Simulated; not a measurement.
Input file:

```yaml
crystal:
  periodic: [false, false, false]
  atoms:
    - {symbol: B, position_ang: [0.000000, -0.158204, 0.784986]}
    - {symbol: Be, position_ang: [0.000000, 0.101454, -1.113756]}
    - {symbol: H, position_ang: [0.000000, 0.789745, 1.538669]}
basis:
  gaussian: {orbitals: 6-31G}
correlation: {active_space: {window: {electrons: 2, orbitals: 8}, states: [{multiplicity: 1, weights: [0.5, 1, 0.5, 1]}, {multiplicity: 3, weights: [1]}]}}
accuracy: high
output: {forces: true}
```

```sh
$ dft run in.yaml --threads 1 --pin off --events-out ev --progress --plain --max-ram 2393MiB
```

Log:

```
477 factors; integrals over basis functions are off by at most 3.2e-9 eV
mean field evaluation 1: about -1079.2010 eV, gradient 7.7e0 eV
mean field evaluation 2: about -1079.1996 eV, gradient 7.7e0 eV
mean field evaluation 4: about -1079.7300 eV, gradient 9.7e-1 eV
mean field evaluation 8: about -1079.7477 eV, gradient 4.3e-4 eV
mean field evaluation 16: about -1069.3091 eV, gradient 1.1e1 eV
mean field evaluation 32: about -1079.7673 eV, gradient 2.9e-2 eV
mean field -1079.74766607 eV, -39.6799948488 hartree, gradient 1.5e-8 eV, S^2 0.000000; 3 other end points of the search recorded, 0 dependent functions left out
reference -1079.74766607 eV, -39.6799948488 hartree; 5, 5 occupied and 15, 15 virtual orbitals, 477 factors
state -1081.44841072 eV, -39.7424960617 hartree
state -1080.20925384 eV, -39.6969578866 hartree
state -1079.09054005 eV, -39.6558459132 hartree
state -1079.01879726 eV, -39.6532094140 hartree
state -1081.24529659 eV, -39.7350317553 hartree
the calculation of the forces begins
Total energy: -1080.18570577 eV, -39.6960925108 hartree
Atom 0 at     0.000000    -0.158204     0.784986 Å, force    -0.000000     1.640216    -1.390220 eV/Å
Atom 1 at     0.000000     0.101454    -1.113756 Å, force    -0.000000    -0.720376     0.934660 eV/Å
Atom 2 at     0.000000     0.789745     1.538669 Å, force     0.000000    -0.919840     0.455560 eV/Å
Dipole moment:     0.000795     0.051197    -0.234272 e Å
```

Natural occupations, averaged over the states: 0.8168 0.6023 0.4282 0.0815 0.0692 0.0014 0.0004 0.0003.

The total printed last is the weighted mean of the 5 states, 1.263 eV above the lowest of them, and is no single state's energy.

Forces (eV/Å):
```
B    0.000  1.640 -1.390
Be   0.000 -0.720  0.935
H    0.000 -0.920  0.456
```

Ran on 1 thread of Arm Neoverse V1, shared host: 2.6 s wall, 0.07 GiB peak host memory.
